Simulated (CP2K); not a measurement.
# UB3LYP/6-31G(d) (spherical functions) run of N2H (dinitrogen monohydride)

Aim: the vertical doublet–quartet gap of N2H (dinitrogen monohydride) at UB3LYP/6-31G* (spherical functions), from 2 runs. 

The calculation is run with CP2K 2026.2.

7 further runs of the same task are left out: 5 that didn't finish, 2 set aside as unsound or not needed.

### Step 1. Starting point

N2H: 3 atoms, total charge 0, spin state doublet. As SMILES, `[N]=N`. The shape is that of a PBE0-D4/def2-TZVP optimisation.

Bond lengths: N1–N2 1.165 Å, N2–H3 1.057 Å. Angles: N1–N2–H3 117.5°.

### Step 2. A single-point energy at UB3LYP/6-31G(d) (spherical functions)

The input, run.inp:

```
&GLOBAL
  PROJECT run
  RUN_TYPE ENERGY
  PRINT_LEVEL MEDIUM
&END

&FORCE_EVAL
  METHOD QS
  &DFT
    BASIS_SET_FILE_NAME ./6_31gs.basis
    POTENTIAL_FILE_NAME POTENTIAL
    MULTIPLICITY 2
    UKS T
    &QS
      METHOD GAPW
      EPS_DEFAULT 1.0E-10
    &END
    &MGRID
      CUTOFF 280
      REL_CUTOFF 50
      NGRIDS 4
    &END
    &POISSON
      PERIODIC NONE
      POISSON_SOLVER MULTIPOLE
    &END
    &SCF
      SCF_GUESS ATOMIC
      EPS_SCF 1.0E-06
      MAX_SCF 30
      &OT
        MINIMIZER DIIS
        PRECONDITIONER FULL_ALL
      &END
      &OUTER_SCF
        EPS_SCF 1.0E-06
        MAX_SCF 5
      &END
    &END
    &XC
      &XC_FUNCTIONAL
        &HYB_GGA_XC_B3LYP
        &END
      &END
      &HF
        FRACTION 0.2
        &SCREENING
          EPS_SCHWARZ 1.0E-10
        &END
        &MEMORY
          MAX_MEMORY 1050
        &END
      &END
    &END
    &PRINT
      &MOMENTS
        PERIODIC F
        REFERENCE COM
        MAX_MOMENT 1
      &END
      &MO_CUBES
        NLUMO 1
        NHOMO -1
        WRITE_CUBE F
      &END
      &LOWDIN ON
      &END
      &HIRSHFELD OFF
      &END
    &END
  &END
  &SUBSYS
    &CELL
      ABC 8.2 8.4 7.5
      PERIODIC NONE
    &END
    &COORD
      UNIT bohr
      N      1.3427071    -1.1465346     0.6163909
      N     -0.5076938    -0.4114123    -0.3214424
      H     -0.8350133     1.5579469    -0.2949485
    &END
    &TOPOLOGY
      &CENTER_COORDINATES
      &END
    &END
    &KIND N
      BASIS_SET 6-31Gs
      POTENTIAL ALL
      LEBEDEV_GRID 194
      RADIAL_GRID 100
    &END
    &KIND H
      BASIS_SET 6-31Gs
      POTENTIAL ALL
      LEBEDEV_GRID 194
      RADIAL_GRID 100
    &END
  &END
&END
```

On the command line:

```sh
$ OMP_NUM_THREADS=1 cp2k.psmp run.inp > run.out
```

The log of the run:

```text
CP2K| version string:                                       CP2K version 2026.2
[...]
 GLOBAL| Method name                                                        CP2K
[...]
 GLOBAL| Run type                                                         ENERGY
[...]
 DFT| Spin unrestricted (spin-polarized) Kohn-Sham calculation               UKS
 DFT| Multiplicity                                                             2
[...]
 DFT| Charge                                                                   0
[...]
 FUNCTIONAL| HYB_GGA_XC_B3LYP:
[...]
 QS| Method:                                                                GAPW
[...]
 QS| Density cutoff [a.u.]:                                                140.0
[...]
 QS| Relative density cutoff [a.u.]:                                        25.0
[...]
                             - Atoms:                                          3
[...]
                             - Spherical basis functions:                     30
[...]
 Number of electrons:                                                          8
[...]
     1 OT DIIS     0.15E+00    1.1     0.30705616      -101.8005819394 -1.02E+02
[...]
    10 OT DIIS     0.15E+00    0.9     0.00000035      -110.0256351400 -1.98E-10
  *** SCF run converged in    10 steps ***
[...]
  Overlap energy of the core charge distribution:               0.00000169075689
  Self energy of the core charge distribution:                -97.00962744523859
  Core Hamiltonian energy:                                    -14.38857060546793
  Hartree energy:                                              33.70515611365551
  Exchange-correlation energy:                                 -4.40818650688357
  Hartree-Fock Exchange energy:                                -2.69542162078741
[...]
                     Mulliken Population Analysis
 #  Atom  Element  Kind  Atomic population (alpha,beta) Net charge  Spin moment
       1     N        1         3.899565     3.180561    -0.080126     0.719004
       2     N        1         3.671719     3.559909    -0.231628     0.111809
       3     H        2         0.428716     0.259529     0.311755     0.169187
 # Total charge and spin        8.000000     7.000000    -0.000000     1.000000
[...]
  Dipole moment [Debye]
    X= -0.7224945E+00 Y=  0.1750030E+01 Z= -0.2133607E+00  Total=      1.9052886
[...]
 HOMO - LUMO gap [eV] :    8.850084
 ENERGY| Total FORCE_EVAL ( QS ) energy [hartree]           -110.025635140024420
[...]
```

Wall time 39 s (1 thread of Arm Neoverse V2, shared host); peak memory 0.44 GiB.

### Step 3. The quartet at the same level

The input, molecule.xyz:

```xyz
3

N      0.710530    -0.606720     0.326180
N     -0.268660    -0.217710    -0.170100
H     -0.441870     0.824430    -0.156080
```

The input, calc.inp:

```
&GLOBAL
 PROJECT_NAME calc
 RUN_TYPE ENERGY
 PRINT_LEVEL MEDIUM
&END GLOBAL

&FORCE_EVAL
 METHOD Quickstep
 &DFT
  BASIS_SET_FILE_NAME ./6_31gs.basis
  POTENTIAL_FILE_NAME POTENTIAL
  MULTIPLICITY 4
  UKS T
  &QS
   METHOD GAPW
   EPS_DEFAULT 1.0E-10
  &END QS
  &MGRID
   CUTOFF 280
   REL_CUTOFF 50
   NGRIDS 4
  &END MGRID
  &POISSON
   PERIODIC NONE
   POISSON_SOLVER MULTIPOLE
  &END POISSON
  &SCF
   SCF_GUESS ATOMIC
   EPS_SCF 1.0E-06
   MAX_SCF 50
   &OT
    MINIMIZER CG
    PRECONDITIONER FULL_SINGLE_INVERSE
   &END OT
   &OUTER_SCF
    EPS_SCF 1.0E-06
    MAX_SCF 10
   &END OUTER_SCF
  &END SCF
  &XC
   &XC_FUNCTIONAL
    &HYB_GGA_XC_B3LYP
    &END HYB_GGA_XC_B3LYP
   &END XC_FUNCTIONAL
   &HF
    FRACTION 0.2
    &SCREENING
     EPS_SCHWARZ 1.0E-10
    &END SCREENING
    &MEMORY
     MAX_MEMORY 1050
    &END MEMORY
   &END HF
  &END XC
  &PRINT
   &MOMENTS
    PERIODIC F
    REFERENCE COM
    MAX_MOMENT 1
   &END MOMENTS
   &MO_CUBES
    NLUMO 5
    NHOMO -1
    WRITE_CUBE F
   &END MO_CUBES
   &LOWDIN ON
   &END LOWDIN
   &HIRSHFELD OFF
   &END HIRSHFELD
  &END PRINT
 &END DFT
 &SUBSYS
  &CELL
   ABC 8.2 8.4 7.5
   PERIODIC NONE
  &END CELL
  &TOPOLOGY
   COORD_FILE_NAME molecule.xyz
   COORD_FILE_FORMAT XYZ
   &CENTER_COORDINATES
   &END CENTER_COORDINATES
  &END TOPOLOGY
  &KIND N
   BASIS_SET 6-31Gs
   POTENTIAL ALL
   LEBEDEV_GRID 194
   RADIAL_GRID 100
  &END KIND
  &KIND H
   BASIS_SET 6-31Gs
   POTENTIAL ALL
   LEBEDEV_GRID 194
   RADIAL_GRID 100
  &END KIND
 &END SUBSYS
&END FORCE_EVAL
```

On the command line:

```sh
$ OMP_NUM_THREADS=1 cp2k.psmp calc.inp > calc.out
```

The log of the run:

```text
CP2K| version string:                                       CP2K version 2026.2
[...]
 GLOBAL| Method name                                                        CP2K
[...]
 GLOBAL| Run type                                                         ENERGY
[...]
 DFT| Spin unrestricted (spin-polarized) Kohn-Sham calculation               UKS
 DFT| Multiplicity                                                             4
[...]
 DFT| Charge                                                                   0
[...]
 FUNCTIONAL| HYB_GGA_XC_B3LYP:
[...]
 QS| Method:                                                                GAPW
[...]
 QS| Density cutoff [a.u.]:                                                140.0
[...]
 QS| Relative density cutoff [a.u.]:                                        25.0
[...]
                             - Atoms:                                          3
[...]
                             - Spherical basis functions:                     30
[...]
 Number of electrons:                                                          9
[...]
     1 OT CG       0.80E-01    1.2     0.57355788      -101.6280862884 -1.02E+02
[...]
     3 OT CG       0.16E-01    0.9     0.00000063      -109.7993032222 -5.83E-12
  *** SCF run converged in     3 steps ***
[...]
  Overlap energy of the core charge distribution:               0.00000169075594
  Self energy of the core charge distribution:                -97.00962744523859
  Core Hamiltonian energy:                                    -13.98169737498036
  Hartree energy:                                              33.52691223490997
  Exchange-correlation energy:                                 -4.45007176127484
  Hartree-Fock Exchange energy:                                -2.71674235240730
[...]
                     Mulliken Population Analysis
 #  Atom  Element  Kind  Atomic population (alpha,beta) Net charge  Spin moment
       1     N        1         4.454914     2.618526    -0.073440     1.836388
       2     N        1         4.151693     3.103945    -0.255638     1.047748
       3     H        2         0.393393     0.277529     0.329078     0.115864
 # Total charge and spin        9.000000     6.000000    -0.000000     3.000000
[...]
  Dipole moment [Debye]
    X= -0.7498568E+00 Y=  0.1012699E+01 Z= -0.3078003E+00  Total=      1.2971449
[...]
 HOMO - LUMO gap [eV] :    2.962413
 ENERGY| Total FORCE_EVAL ( QS ) energy [hartree]           -109.799303222238564
[...]
```

Wall time 5.1 min (1 thread of Arm Neoverse V2, shared host); peak memory 0.44 GiB.

### Step 4. Outcome

Level: UB3LYP/6-31G* (spherical functions).

| quantity | value |
| --- | --- |
| doublet: total energy | -110.02564 Eh |
| doublet: dipole moment | 1.91 D |
| doublet: HOMO energy (highest over α and β) | -5.69 eV |
| doublet: LUMO energy (lowest over α and β) | -1.62 eV |
| doublet: ⟨S²⟩ | 0.754 |
| quartet: total energy | -109.79930 Eh |
| quartet: dipole moment | 1.30 D |
| quartet: HOMO energy (highest over α and β) | -4.15 eV |
| quartet: ⟨S²⟩ | 3.755 |
| vertical energy of the quartet above the doublet | 6.159 eV |

**Reading.** At this shape the quartet lies 6.16 eV (142 kcal/mol) above the doublet.
